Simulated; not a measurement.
The input, for the program:

```yaml
crystal:
  periodic: [false, false, false]
  atoms:
    - {symbol: Ge, position_ang: [0.000000, 0.000000, 0.000000]}
    - {symbol: Na, position_ang: [0.000000, 0.000000, 3.956000]}
basis:
  gaussian: {orbitals: STO-3G}
total_charge: 1
magnetization: {spin_polarized: false, initial_magnetization: 2}
correlation: {method: ccsd_t, frozen_orbitals: {Ge: 9}}
scf: {lower_state_search: full}
```

```sh
$ dft run in.yaml --threads 1 --pin off --events-out ev --progress --plain --max-ram 2393MiB
```

(1) How does this run end?

Results:

(1) Refused. The input was made wrong on purpose (wrong frozen-orbital counts), so the run isn't a sound calculation of what was asked.
```
Error: "frozen_orbitals" has no count for Na
```

Time and hardware: the CCSD(T)/STO-3G run behind this (2 atoms in its input) lasted 0.03 s of wall time on one thread of Arm Neoverse V1. The host was shared with other jobs. The program was a development build.
